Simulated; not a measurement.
Pulling on the C1–O2 bond in CH2O (SMILES C=O) (multiplicity 1 held, fragments rigid). Energies count from the point at 1.199 Å.
Geometry at that point (charge 0, multiplicity 1):
| atom | x (Å) | y (Å) | z (Å) |
|---|---|---|---|
| C | -0.5167 | 0.0983 | 0.0005 |
| O | 0.6610 | -0.1258 | -0.0006 |
| H | -1.2694 | -0.7141 | 0.0007 |
| H | -0.9186 | 1.1303 | 0.0013 |

Signs of static correlation in cc-pVDZ, with CASSCF(4,4), from runs.

```json
[
 {"R (Å)": "0.959", "T1 of restricted CCSD": "0.010", "⟨S²⟩ of UHF": "0.000", "largest double amplitude of restricted CCSD": "0.069", "weight of the CASSCF reference in MRCISD": "0.936", "CASSCF natural occupations": "1.98 1.97 0.03 0.02"},
 {"R (Å)": "1.079", "T1 of restricted CCSD": "0.012", "⟨S²⟩ of UHF": "0.000", "largest double amplitude of restricted CCSD": "0.095", "weight of the CASSCF reference in MRCISD": "0.931", "CASSCF natural occupations": "1.99 1.96 0.04 0.01"},
 {"R (Å)": "1.199", "T1 of restricted CCSD": "0.016", "⟨S²⟩ of UHF": "0.000", "largest double amplitude of restricted CCSD": "0.124", "weight of the CASSCF reference in MRCISD": "0.930", "CASSCF natural occupations": "1.98 1.93 0.07 0.02"},
 {"R (Å)": "1.319", "T1 of restricted CCSD": "0.021", "⟨S²⟩ of UHF": "0.376", "largest double amplitude of restricted CCSD": "0.155", "weight of the CASSCF reference in MRCISD": "0.928", "CASSCF natural occupations": "1.97 1.90 0.10 0.03"},
 {"R (Å)": "1.439", "T1 of restricted CCSD": "0.030", "⟨S²⟩ of UHF": "0.668", "largest double amplitude of restricted CCSD": "___", "weight of the CASSCF reference in MRCISD": "0.927", "CASSCF natural occupations": "1.96 1.86 0.14 0.04"},
 {"R (Å)": "1.618", "T1 of restricted CCSD": "0.064", "⟨S²⟩ of UHF": "0.930", "largest double amplitude of restricted CCSD": "___", "weight of the CASSCF reference in MRCISD": "0.926", "CASSCF natural occupations": "1.92 1.78 0.22 0.08"},
 {"R (Å)": "1.798", "T1 of restricted CCSD": "0.148", "⟨S²⟩ of UHF": "1.302", "largest double amplitude of restricted CCSD": "0.278", "weight of the CASSCF reference in MRCISD": "0.926", "CASSCF natural occupations": "1.87 1.66 0.34 0.13"},
 {"R (Å)": "2.098", "T1 of restricted CCSD": "0.110", "⟨S²⟩ of UHF": "1.762", "largest double amplitude of restricted CCSD": "0.187", "weight of the CASSCF reference in MRCISD": "0.928", "CASSCF natural occupations": "1.69 1.39 0.61 0.31"},
 {"R (Å)": "2.398", "T1 of restricted CCSD": "0.061", "⟨S²⟩ of UHF": "1.925", "largest double amplitude of restricted CCSD": "0.205", "weight of the CASSCF reference in MRCISD": "0.929", "CASSCF natural occupations": "1.46 1.17 0.83 0.54"},
 {"R (Å)": "2.757", "T1 of restricted CCSD": "0.023", "⟨S²⟩ of UHF": "1.989", "largest double amplitude of restricted CCSD": "0.224", "weight of the CASSCF reference in MRCISD": "0.930", "CASSCF natural occupations": "1.26 1.07 0.93 0.74"},
 {"R (Å)": "3.237", "T1 of restricted CCSD": "0.009", "⟨S²⟩ of UHF": "2.011", "largest double amplitude of restricted CCSD": "0.261", "weight of the CASSCF reference in MRCISD": "0.931", "CASSCF natural occupations": "1.11 1.02 0.98 0.89"},
 {"R (Å)": "3.836", "T1 of restricted CCSD": "0.006", "⟨S²⟩ of UHF": "2.016", "largest double amplitude of restricted CCSD": "0.284", "weight of the CASSCF reference in MRCISD": "0.931", "CASSCF natural occupations": "1.04 1.01 0.99 0.96"}
]
```

### Question
What belongs in the gaps?

### Answer

- 1.439, largest double amplitude of restricted CCSD: 0.188
- 1.618, largest double amplitude of restricted CCSD: 0.235

Doubts at one or more of the structures used: a restricted determinant that unrestricted orbitals would lower (R-CCSD(T)/cc-pVDZ); T1 above 0.05 (R-CCSD(T)/cc-pVDZ, U-CCSD(T)/cc-pVDZ); a spin-contaminated determinant (U-CCSD(T)/cc-pVDZ); the program's own flag: large difference (U-CCSD(T)/cc-pVDZ).
